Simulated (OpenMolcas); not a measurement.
# A workflow on PO2 (phosphorus dioxide), part 2 of 2

OpenMolcas 26.06. Earlier steps stand in the parts before.

## 5. A single-point energy at SC-NEVPT2(5,5)/STO-3G (run 4)

geom.xyz reads:

```xyz
3

O      0.883472     2.088308     0.715037
P     -0.403940     0.077030    -0.212130
O      0.072230    -1.303340    -0.105540
```

step4.inp reads:

```
* O2P NEVPT2

&GATEWAY
 BasLib=$CurrDir
 Coord=geom.xyz
 Basis=STO-3G
 Group=NoSym

&SEWARD

&RASSCF
 FileOrb=$CurrDir/step2.RasOrb
 Spin=2
 Nactel=5 0 0
 Inactive=13
 Ras2=5
 OrbListing=Nothing

&CASPT2
 SC-NEVPT2
 Frozen=7
```

The basis set STO-3G is read from a file made from the Basis Set Exchange's data (not shown).

Run with:

```sh
$ export MOLCAS_MEM=1860
$ pymolcas step4.inp > step4.log
```

The log of the run (excerpt; [...] marks lines left out):

```text
--- Start Module: gateway ---
[...]
--- Stop Module: gateway /rc=_RC_ALL_IS_WELL_ ---
[...]
      Basis functions           19
[...]
--- Start Module: rasscf ---
[...]
      Number of active orbitals                  5
[...]
      Spin quantum number                      0.5
[...]
      Active orbitals                            5
[...]
      Number of CSFs                            75
[...]
      Number of root(s) required                 1
[...]
      Convergence after  4 iterations
[...]
      printout of CI-coefficients larger than  0.05 for root  1
      energy=    -484.540128
      conf/sym  11111     Coeff  Weight
             1  22u00  -0.74216 0.55080
             6  2udu0   0.33238 0.11048
            16  2uud0   0.19174 0.03676
            30  20u20  -0.46001 0.21161
            36  uduud   0.05037 0.00254
            41  02u02  -0.22855 0.05224
[...]
      Natural orbitals and occupation numbers for root  1
      sym 1:   1.823462   1.371504   1.000005   0.628492   0.176537
      ************************************************************************************************************************
      *                                                    Final results                                                     *
[...]
::    RASSCF root number  1 Total energy:   -484.54012767
[...]
      Total electronic charge=   31.000000
      Total            charge=   -0.000000
[...]
      Dipole Moment (debye):
      Origin of the operator (angstrom)=    0.0441    0.2373    0.0505
                   X= -3.9862E-01               Y=  6.9686E-01               Z= -1.4027E-01           Total=  8.1498E-01
      Quadrupole Moment (debye*angstrom):
[...]
--- Stop Module: rasscf /rc=_RC_ALL_IS_WELL_ ---
--- Start Module: caspt2 ---
[...]
 ###    WARNING: User changed nr of frozen orbitals.                         ###
 ###############################################################################
[...]
      E2 (Variational):          -0.0515907045
[...]
      E2 (Variational):          -0.0513468885
      Total energy:            -484.5914745579
[...]
      Reference weight:           0.97114
[...]
::    SC-NEVPT2 Root  1     Total energy:   -484.59147456
[...]
--- Stop Module: caspt2 /rc=_RC_ALL_IS_WELL_ ---
[...]
```

Run time: 1.8 s. Hardware: 1 thread of Intel Xeon Platinum 8488C (Sapphire Rapids), shared host; peak memory 0.37 GiB.

## 6. Outcome

What follows sums up all 2 parts.

| quantity | value |
| --- | --- |
| run 1, UHF/STO-3G: total energy | -484.45241 Eh |
| run 1, UHF/STO-3G: dipole moment | 0.84 D |
| run 1, UHF/STO-3G: HOMO energy (highest over α and β) | -5.24 eV |
| run 1, UHF/STO-3G: LUMO energy (lowest over α and β) | 7.43 eV |
| run 1, UHF/STO-3G: ⟨S²⟩ | 2.210 |
| run 2, CASSCF(5,5)/STO-3G: total energy | -484.54013 Eh |
| run 2, CASSCF(5,5)/STO-3G: dipole moment (CASSCF density) | 0.82 D |
| run 4, SC-NEVPT2(5,5)/STO-3G: total energy | -484.59147 Eh |
| run 4, SC-NEVPT2(5,5)/STO-3G: dipole moment (CASSCF density) | 0.81 D |
| run 3, CASPT2(5,5)/STO-3G | no result (crashed) |

**Reading.** ⟨S²⟩ (run 1, UHF/STO-3G) is 2.21 where a pure doublet has 0.75: the reference is spin-contaminated. The run (run 1, UHF/STO-3G) may have ended on a state above the lowest. 1 of the 4 runs did not end normally.
